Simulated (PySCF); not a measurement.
Gas-phase reaction: C2H6 + 6 O + C4H6 (butadiene) = 3 CH3COOH

Energies from PySCF, thermal terms from the rigid-rotor harmonic-oscillator model, ideal gas at 1 bar. Table values come from the NASA 1993 polynomials. † marks an energy on the PBE0/def2-TZVP geometry and frequencies; other levels use their own. MP2 and CCSD(T) freeze the core. 6-31G* has spherical d functions here. Open shells (unrestricted): O (multiplicity 3); the rest are closed-shell singlets. Spin-orbit splitting is ignored; it lowers the true energy and changes the entropy of O. MP2 isn't extrapolated to the basis-set limit. CCSD(T) isn't extrapolated to the basis-set limit.

Levels: a) PBE0/def2-SVP†; b) MP2/def2-TZVPP†; c) PBE/def2-SVP; d) CCSD(T)/def2-SVP†; e) HF/6-31G*.

**Question.** Order the levels by the distance of their ΔH°(298 K) from the table for this reaction, closest first.

**Answer.** a (-32 kJ), b (-93 kJ), d (+220 kJ), c (-266 kJ), e (+1351 kJ)

The table gives -2818 kJ. The order holds for this reaction alone, and for the 1993 entries, some of which have been revised since.
